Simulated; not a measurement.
System: B, charge 0, doublet.

Total energies in hartree. Open shells are spin-unrestricted; no spin-orbit coupling. Correlated methods leave the cores frozen. No relativity. Full CI freezes restricted core orbitals, also for open shells. For partners of very few electrons the exact lower level stands in for a higher one.

```csv
species,HF/aug-cc-pVTZ,CCSD(T)/aug-cc-pVTZ,HF/aug-cc-pVQZ,CCSD(T)/aug-cc-pVQZ,FCI/aug-cc-pVQZ
1: B (doublet),-24.53217,-24.59845,-24.53298,-24.60095,-24.60133
2: B+ (singlet),-24.23682,-24.29663,-24.23747,-24.29843,-24.29843
```

Q: Work out the first ionisation energy (B+ (singlet) against B (doublet)) in eV: take Hartree-Fock from aug-cc-pVQZ, extrapolate the CCSD(T) correlation energy as X^-3 (X = 3, 4), and add FCI - CCSD(T) in aug-cc-pVQZ. 1 hartree = 27.211 eV.

A: 
Species 1: correlation (64·(-0.06797) - 27·(-0.06628))/37 = -0.06920; step -0.00038; E1 = -24.53298 + (-0.06920) + (-0.00038) = -24.60256
Species 2: correlation (64·(-0.06096) - 27·(-0.05981))/37 = -0.06180; step +0.00000; E2 = -24.23747 + (-0.06180) + (+0.00000) = -24.29927
-1·E1 +1·E2 = 0.30329 hartree = 8.25 eV. Measured: 8.30 eV (NIST values in pymatgen's periodic table), between the lowest fine-structure levels. The composite differs from it by -0.05 eV; core, relativistic and spin-orbit terms are not in it.
